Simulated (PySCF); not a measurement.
# BF: changing the method, part 2 of 3

PySCF 2.14.0; each run moves one setting of the base script, with the edits that it forces. Earlier steps stand in the parts before.

## (6) Geometry optimisation

Edit 4 changes step after the SCF: ccsd → optimize.

The input, input.py:

```python
from pyscf import gto, scf
from pyscf.geomopt.geometric_solver import optimize

mol = gto.M(
    atom='B 0 0 0; F 0 0 1.287',
    basis='crenbl',
    ecp={'B': 'crenbl', 'F': 'crenbl'},
    charge=0,
    spin=0,
    verbose=4,
)
mf = scf.RHF(mol)
mf.kernel()
mol_eq = optimize(mf, maxsteps=30)
print('optimised geometry (angstrom)')
print(mol_eq.tostring('raw'))
print('orbital energies (hartree):', mf.mo_energy[..., max(0, mol.nelec[1]-3):mol.nelec[0]+3].round(4))
```

Launch:

```console
> OMP_NUM_THREADS=1 python input.py
```

What it wrote:

```text
[... 36 set-up lines left out, the same as in an earlier log ...]
init E= -19.3847928531854
  HOMO = -0.302316508440185  LUMO = 0.0507675302636841  gap/eV = 9.60791
cycle= 1 E= -26.519396087364  delta_E= -7.13  |g|= 0.545  |ddm|= 1.36
  HOMO = -0.441386452306143  LUMO = 0.0662410676993282  gap/eV = 13.81325
cycle= 2 E= -26.5444987711992  delta_E= -0.0251  |g|= 0.277  |ddm|= 0.365
  HOMO = -0.420352655002659  LUMO = 0.0771512403442697  gap/eV = 13.53777
cycle= 3 E= -26.5549005828374  delta_E= -0.0104  |g|= 0.0623  |ddm|= 0.132
  HOMO = -0.415790112042316  LUMO = 0.0816921119544549  gap/eV = 13.53718
cycle= 4 E= -26.5554994078751  delta_E= -0.000599  |g|= 0.00576  |ddm|= 0.0296
  HOMO = -0.41588595544229  LUMO = 0.0812938362242125  gap/eV = 13.52895
cycle= 5 E= -26.5555206739205  delta_E= -2.13e-05  |g|= 0.00113  |ddm|= 0.0114
  HOMO = -0.415767806259252  LUMO = 0.0812526228420167  gap/eV = 13.52461
cycle= 6 E= -26.5555215915194  delta_E= -9.18e-07  |g|= 0.000275  |ddm|= 0.00273
  HOMO = -0.415783883615149  LUMO = 0.0812409315027535  gap/eV = 13.52473
cycle= 7 E= -26.5555216191015  delta_E= -2.76e-08  |g|= 2.61e-05  |ddm|= 0.00046
  HOMO = -0.415778972783286  LUMO = 0.0812450451148675  gap/eV = 13.52471
cycle= 8 E= -26.5555216193648  delta_E= -2.63e-10  |g|= 2.15e-06  |ddm|= 5.71e-05
  HOMO = -0.415779572876583  LUMO = 0.0812446076947056  gap/eV = 13.52472
Extra cycle  E= -26.5555216193669  delta_E= -2.13e-12  |g|= 7.41e-07  |ddm|= 5.81e-06
converged SCF energy = -26.5555216193669
Create scanner for <class 'pyscf.grad.rhf.Gradients'>
Create scanner for <class 'pyscf.scf.hf.RHF'>
input.py

Current date and time:

#|     Arguments passed to driver run_optimizer():      |#
logIni                    <dir>
maxiter                   30
----------------------------------------------------------
Custom engine selected.
Bonds will be generated from interatomic distances less than 1.20 times sum of covalent radii
6 internal coordinates being used (instead of 6 Cartesians)
Internal coordinate system (atoms numbered from 1):
Distance 1-2
Translation-X 1-2
Translation-Y 1-2
Translation-Z 1-2
Rotation-A 1-2
Rotation-B 1-2
Rotation-C 1-2
> ===== Optimization Info: ====
> Job type: Energy minimization
> Maximum number of optimization cycles: 30
> Initial / maximum trust radius (Angstrom): 0.100 / 0.300
> Convergence Criteria:
> Will converge when all 5 criteria are reached:
>  |Delta-E| < 1.00e-06
>  RMS-Grad  < 3.00e-04
>  Max-Grad  < 4.50e-04
>  RMS-Disp  < 1.20e-03
>  Max-Disp  < 1.80e-03
> === End Optimization Info ===

Geometry optimization cycle 1
Cartesian coordinates (Angstrom)
 Atom        New coordinates             dX        dY        dZ
   B   0.000000   0.000000   0.000000    0.000000  0.000000  0.000000
   F   0.000000   0.000000   1.287000    0.000000  0.000000  0.000000

WARN: Mole.unit (angstrom) is changed to Bohr

New geometry
   1 B      0.000000000000   0.000000000000   0.000000000000 AA    0.000000000000   0.000000000000   0.000000000000 Bohr
   2 F      0.000000000000   0.000000000000   1.287000000000 AA    0.000000000000   0.000000000000   2.432077522315 Bohr

******** <class 'pyscf.scf.hf.RHF_Scanner'> ********
method = RHF_Scanner
initial guess = minao
damping factor = 0
level_shift factor = 0
DIIS = <class 'pyscf.scf.diis.CDIIS'>
diis_start_cycle = 1
diis_space = 8
diis_damp = 0
SCF conv_tol = 1e-09
SCF conv_tol_grad = None
SCF max_cycles = 50
direct_scf = True
direct_scf_tol = 1e-13
Set gradient conv threshold to 3.16228e-05
init E= -26.5555216193669
  HOMO = -0.41577956918367  LUMO = 0.0812446440657576  gap/eV = 13.52472
cycle= 1 E= -26.5555216193672  delta_E= -2.7e-13  |g|= 2.9e-07  |ddm|= 1.72e-06
  HOMO = -0.415779556997502  LUMO = 0.0812446553205517  gap/eV = 13.52472
Extra cycle  E= -26.5555216193672  delta_E= 1.42e-14  |g|= 1.59e-07  |ddm|= 5.31e-07
converged SCF energy = -26.5555216193672

******** <class 'pyscf.grad.rhf.Gradients_Scanner'> for <class 'pyscf.scf.hf.RHF_Scanner'> ********
unit = Eh/Bohr
--------------- RHF_Scanner gradients ---------------
         x                y                z
0 B    -0.0000000000    -0.0000000000    -0.0100092202
1 F     0.0000000000     0.0000000000     0.0100092202
----------------------------------------------
cycle 1: E = -26.5555216194  dE = -26.5555  norm(grad) = 0.0141552
Step    0 : Gradient = 1.001e-02/1.001e-02 (rms/max) Energy = -26.5555216194
Hessian Eigenvalues: 5.00000e-02 5.00000e-02 5.00000e-02 ... 5.00000e-02 5.00000e-02 7.09368e-01

Geometry optimization cycle 2
Cartesian coordinates (Angstrom)
 Atom        New coordinates             dX        dY        dZ
   B   0.000000   0.000000   0.003733    0.000000  0.000000  0.003733
   F  -0.000000  -0.000000   1.283267   -0.000000 -0.000000 -0.003733
New geometry
   1 B      0.000000000000   0.000000000000   0.003733361603 AA    0.000000000000   0.000000000000   0.007055030954 Bohr
   2 F     -0.000000000000  -0.000000000000   1.283266638397 AA   -0.000000000000  -0.000000000000   2.425022491362 Bohr

******** <class 'pyscf.scf.hf.RHF_Scanner'> ********
method = RHF_Scanner
initial guess = minao
damping factor = 0
level_shift factor = 0
DIIS = <class 'pyscf.scf.diis.CDIIS'>
diis_start_cycle = 1
diis_space = 8
diis_damp = 0
SCF conv_tol = 1e-09
SCF conv_tol_grad = None
SCF max_cycles = 50
direct_scf = True
direct_scf_tol = 1e-13
Set gradient conv threshold to 3.16228e-05
init E= -26.5606510639865
  HOMO = -0.414042065259  LUMO = 0.0830437455001456  gap/eV = 13.52639
cycle= 1 E= -26.5556155197855  delta_E= 0.00504  |g|= 0.00348  |ddm|= 0.00879
  HOMO = -0.414864797507537  LUMO = 0.0824152592805709  gap/eV = 13.53168
cycle= 2 E= -26.5556176509399  delta_E= -2.13e-06  |g|= 0.00226  |ddm|= 0.00374
  HOMO = -0.414921421982582  LUMO = 0.0824287975761278  gap/eV = 13.53359
cycle= 3 E= -26.555618370715  delta_E= -7.2e-07  |g|= 0.000326  |ddm|= 0.000928
  HOMO = -0.414924307508075  LUMO = 0.0824323777041655  gap/eV = 13.53376
cycle= 4 E= -26.5556184168628  delta_E= -4.61e-08  |g|= 9.36e-05  |ddm|= 0.000493
  HOMO = -0.414934683994869  LUMO = 0.0824252076836255  gap/eV = 13.53385
cycle= 5 E= -26.5556184212655  delta_E= -4.4e-09  |g|= 1.31e-05  |ddm|= 0.000126
  HOMO = -0.414933916490488  LUMO = 0.0824265573451326  gap/eV = 13.53387
cycle= 6 E= -26.5556184213676  delta_E= -1.02e-10  |g|= 1.26e-06  |ddm|= 2.49e-05
  HOMO = -0.414933994812031  LUMO = 0.0824266329642634  gap/eV = 13.53387
Extra cycle  E= -26.5556184213683  delta_E= -7.96e-13  |g|= 5.33e-07  |ddm|= 2.88e-06
converged SCF energy = -26.5556184213683

******** <class 'pyscf.grad.rhf.Gradients_Scanner'> for <class 'pyscf.scf.hf.RHF_Scanner'> ********
unit = Eh/Bohr
--------------- RHF_Scanner gradients ---------------
         x                y                z
0 B     0.0000000000     0.0000000000    -0.0036535076
1 F    -0.0000000000    -0.0000000000     0.0036535076
----------------------------------------------
cycle 2: E = -26.5556184214  dE = -9.6802e-05  norm(grad) = 0.00516684
Step    1 : Displace = 3.733e-03/3.733e-03 (rms/max) Trust = 1.000e-01 (=) Grad = 3.654e-03/3.654e-03 (rms/max) E (change) = -26.5556184214 (-9.680e-05) Quality = 1.371
Hessian Eigenvalues: 5.00000e-02 5.00000e-02 5.00000e-02 ... 5.00000e-02 5.00000e-02 4.50438e-01

Geometry optimization cycle 3
Cartesian coordinates (Angstrom)
 Atom        New coordinates             dX        dY        dZ
   B   0.000000   0.000000   0.005879   -0.000000 -0.000000  0.002146
   F  -0.000000  -0.000000   1.281121    0.000000  0.000000 -0.002146
New geometry
   1 B      0.000000000000   0.000000000000   0.005879441170 AA    0.000000000000   0.000000000000   0.011110533577 Bohr
   2 F     -0.000000000000  -0.000000000000   1.281120558830 AA   -0.000000000000  -0.000000000000   2.420966988738 Bohr

******** <class 'pyscf.scf.hf.RHF_Scanner'> ********
method = RHF_Scanner
initial guess = minao
damping factor = 0
level_shift factor = 0
DIIS = <class 'pyscf.scf.diis.CDIIS'>
diis_start_cycle = 1
diis_space = 8
diis_damp = 0
SCF conv_tol = 1e-09
SCF conv_tol_grad = None
SCF max_cycles = 50
direct_scf = True
direct_scf_tol = 1e-13
Set gradient conv threshold to 3.16228e-05
init E= -26.5585712067811
  HOMO = -0.413930330940681  LUMO = 0.0834704685694554  gap/eV = 13.53497
cycle= 1 E= -26.5556316953188  delta_E= 0.00294  |g|= 0.00202  |ddm|= 0.00504
  HOMO = -0.414409077898713  LUMO = 0.0831022038593871  gap/eV = 13.53797
cycle= 2 E= -26.5556324089467  delta_E= -7.14e-07  |g|= 0.00131  |ddm|= 0.00216
  HOMO = -0.414441650284108  LUMO = 0.0831107146590908  gap/eV = 13.53909
cycle= 3 E= -26.5556326491101  delta_E= -2.4e-07  |g|= 0.000188  |ddm|= 0.000536
  HOMO = -0.414442904232785  LUMO = 0.0831131164154115  gap/eV = 13.53919
cycle= 4 E= -26.5556326644758  delta_E= -1.54e-08  |g|= 5.41e-05  |ddm|= 0.000284
  HOMO = -0.414448910380605  LUMO = 0.0831089777216001  gap/eV = 13.53924
cycle= 5 E= -26.555632665938  delta_E= -1.46e-09  |g|= 7.52e-06  |ddm|= 7.27e-05
  HOMO = -0.414448429613912  LUMO = 0.0831097710713286  gap/eV = 13.53925
cycle= 6 E= -26.555632665971  delta_E= -3.29e-11  |g|= 7.17e-07  |ddm|= 1.42e-05
  HOMO = -0.414448479146492  LUMO = 0.0831098104969595  gap/eV = 13.53925
Extra cycle  E= -26.5556326659712  delta_E= -2.7e-13  |g|= 3.06e-07  |ddm|= 1.62e-06
converged SCF energy = -26.5556326659712

******** <class 'pyscf.grad.rhf.Gradients_Scanner'> for <class 'pyscf.scf.hf.RHF_Scanner'> ********
unit = Eh/Bohr
--------------- RHF_Scanner gradients ---------------
         x                y                z
0 B     0.0000000000     0.0000000000     0.0001610006
1 F    -0.0000000000    -0.0000000000    -0.0001610006
----------------------------------------------
cycle 3: E = -26.555632666  dE = -1.42446e-05  norm(grad) = 0.000227689
Step    2 : Displace = 2.146e-03/2.146e-03 (rms/max) Trust = 1.414e-01 (+) Grad = 1.610e-04/1.610e-04 (rms/max) E (change) = -26.5556326660 (-1.424e-05) Quality = 0.961
Hessian Eigenvalues: 5.00000e-02 5.00000e-02 5.00000e-02 ... 5.00000e-02 5.00000e-02 4.70288e-01

Geometry optimization cycle 4
Cartesian coordinates (Angstrom)
 Atom        New coordinates             dX        dY        dZ
   B  -0.000000   0.000000   0.005789   -0.000000 -0.000000 -0.000091
   F   0.000000  -0.000000   1.281211    0.000000  0.000000  0.000091
New geometry
   1 B     -0.000000000000   0.000000000000   0.005788860635 AA   -0.000000000000   0.000000000000   0.010939361173 Bohr
   2 F      0.000000000000  -0.000000000000   1.281211139365 AA    0.000000000000  -0.000000000000   2.421138161142 Bohr

******** <class 'pyscf.scf.hf.RHF_Scanner'> ********
method = RHF_Scanner
initial guess = minao
damping factor = 0
level_shift factor = 0
DIIS = <class 'pyscf.scf.diis.CDIIS'>
diis_start_cycle = 1
diis_space = 8
diis_damp = 0
SCF conv_tol = 1e-09
SCF conv_tol_grad = None
SCF max_cycles = 50
direct_scf = True
direct_scf_tol = 1e-13
Set gradient conv threshold to 3.16228e-05
init E= -26.5555076204726
  HOMO = -0.41449095480571  LUMO = 0.0830655647947605  gap/eV = 13.53920
cycle= 1 E= -26.5556326913702  delta_E= -0.000125  |g|= 8.57e-05  |ddm|= 0.000213
  HOMO = -0.414470614392682  LUMO = 0.0830812901349327  gap/eV = 13.53908
cycle= 2 E= -26.5556326926514  delta_E= -1.28e-09  |g|= 5.57e-05  |ddm|= 9.12e-05
  HOMO = -0.414469233287994  LUMO = 0.0830809282608834  gap/eV = 13.53903
cycle= 3 E= -26.555632693086  delta_E= -4.35e-10  |g|= 7.94e-06  |ddm|= 2.28e-05
  HOMO = -0.414469272032445  LUMO = 0.0830808578427265  gap/eV = 13.53903
Extra cycle  E= -26.5556326931106  delta_E= -2.46e-11  |g|= 3.42e-06  |ddm|= 1.03e-05
converged SCF energy = -26.5556326931106

******** <class 'pyscf.grad.rhf.Gradients_Scanner'> for <class 'pyscf.scf.hf.RHF_Scanner'> ********
unit = Eh/Bohr
--------------- RHF_Scanner gradients ---------------
         x                y                z
0 B    -0.0000000000     0.0000000000    -0.0000033912
1 F     0.0000000000    -0.0000000000     0.0000033912
----------------------------------------------
cycle 4: E = -26.5556326931  dE = -2.71394e-08  norm(grad) = 4.79589e-06
Step    3 : Displace = 9.058e-05/9.058e-05 (rms/max) Trust = 2.000e-01 (+) Grad = 3.391e-06/3.391e-06 (rms/max) E (change) = -26.5556326931 (-2.714e-08) Quality = 0.985
Hessian Eigenvalues: 5.00000e-02 5.00000e-02 5.00000e-02 ... 5.00000e-02 5.00000e-02 4.70288e-01
Converged! =D

    #| If this code has benefited your research, please support us by citing: |#
    #| Wang, L.-P.; Song, C.C. (2016) "Geometry optimization made simple with |#
    #| translation and rotation coordinates", J. Chem, Phys. 144, 214108.     |#
    #|                                     |#
optimised geometry (angstrom)
B          -0.00000000        0.00000000        0.00578886
F           0.00000000       -0.00000000        1.28121114
orbital energies (hartree): [-0.7368 -0.7368 -0.4158  0.0812  0.0812  0.157 ]
```

It took 1.1 s on 1 thread of Intel Xeon 6975P-C, shared host.

Outcome: at the starting geometry E(SCF) = -26.555522 Eh (no change), 8 cycles, optimised bond 1.275 Å in 4 steps; the optimisation lowers the energy by 0.003 eV.

The steps of the relaxation:

| step | energy from step 1 (hartree) |
| --- | --- |
| 1 | 0.000000 |
| 2 | -0.000097 |
| 3 | -0.000111 |
| 4 | -0.000111 |

The bond:

| bond | before (Å) | after (Å) | change (Å) |
| --- | --- | --- | --- |
| B1–F2 | 1.287 | 1.275 | -0.012 |

(Continued in part 3 of 3.)
